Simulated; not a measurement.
# B–SiH–O⁺, quartet: the ladder up to UCCSDT(Q)

Geometry: that of the B–SiH–O, triplet, kept fixed.

```yaml
atoms:
  - { symbol: B, position_ang: [0.0000, -0.5317, 1.7763] }
  - { symbol: Si, position_ang: [0.0000, 0.3684, 0.0366] }
  - { symbol: O, position_ang: [0.0000, -0.4039, -1.2775] }
  - { symbol: H, position_ang: [0.0000, 1.8475, 0.2065] }
```

Basis cc-pVDZ. Only valence electrons are correlated (noble-gas cores frozen), which leaves 13 electrons in 44 orbitals. R marks a restricted (for open shells ROHF) determinant, U an unrestricted one.

Full CI isn't at hand for all of this; UCCSDT(Q) serves as the reference, and is uncertain by about the last step of the cluster series. The frozen core follows each run's orbitals, which can shift R against U totals by a few meV.

For open shells CISD is restricted-active-space CI with the open shells as a complete middle space.

```
UHF ⟨S²⟩                          : 3.763
T1 diagnostic (RCCSD)             : 0.0355
largest doubles amplitude (RCCSD) : 0.041
T1 diagnostic (UCCSD)             : 0.0307
```

```csv
level,E − E(RHF) (eV)
UHF,-0.1582
RMP2,-6.6449
UMP2,-6.6536
RCCSD,-7.7072
UCCSD,-7.7110
RCCSD(T),-7.9246
UCCSD(T),-7.9251
```

Q: Estimate how far UCCSDT(Q) in cc-pVDZ lies from RCCSD(T). The table doesn't fix it; the size of (T) and the diagnostics are the guide.

A: UCCSDT(Q) in cc-pVDZ lies 7.0 kJ/mol below RCCSD(T), which is 33 % of the (T) step (-21.0 kJ/mol). T1 is raised, and the rest is a large part of (T). The miss exceeds 1 kcal/mol.

The other levels:

```tsv
level	E − E(UCCSDT(Q)) (kJ/mol)	share of correlation (%)	wall time
CISD	90.7	88.25	20 s
BCCD(T)	6.7	99.13	12 s
RCCSDT	2.1	99.73	–
UCCSDT	2.0	99.74	–
RCCSDT(Q)	0.3	99.96	95 s
```

The correlation energy at UCCSDT(Q), counted from RHF, is -7.997 eV. That run took 83 s on 1 thread of Arm Neoverse V1, shared host.

Times hold each run's SCF and search for its determinant on a shared host, so for small cases they say little of a method's own cost; they ran on 1 thread of Arm Neoverse V1.
